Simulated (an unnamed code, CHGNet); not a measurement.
**Lattice parameter a of 1T (CdI2-type) TaSe2 (undistorted form, which takes a superstructure on cooling) at several levels of theory**

No measured value is used here.

```json
[
 {"level (code)": "CHGNet 0.3.0", "value (Å)": "3.507"},
 {"level (code)": "LDA (unnamed code)", "value (Å)": "3.404"},
 {"level (code)": "PBE (unnamed code)", "value (Å)": "3.497"},
 {"level (code)": "PBEsol-D3(BJ) (unnamed code)", "value (Å)": "3.380"},
 {"level (code)": "HSE06 (unnamed code)", "value (Å)": "(withheld)"}
]
```

Question: What belongs in the gaps?

Answer: 
- HSE06 (unnamed code), value (Å): 3.478

Density-functional levels without +SOC have no spin–orbit coupling. CHGNet 0.3.0, LDA, PBE, PBEsol-D3(BJ), HSE06: the relaxation could not lower the start's symmetry, so the cell can be a saddle point above a distorted one. LDA: LDA has no dispersion term either, though it tends to give short spacings of layers, chains or molecules. PBE, HSE06: the cell comes from a level without a dispersion term, which matters for the spacing of layers, chains or molecules. Cutoffs and k meshes differ between the levels. The unnamed code's density-functional and Hartree–Fock values are scalar-relativistic unless marked +SOC, with PAW data made under PBE.

Machine-learned potentials (CHGNet 0.3.0) are trained on DFT data: a solid inside that data is no test of them.
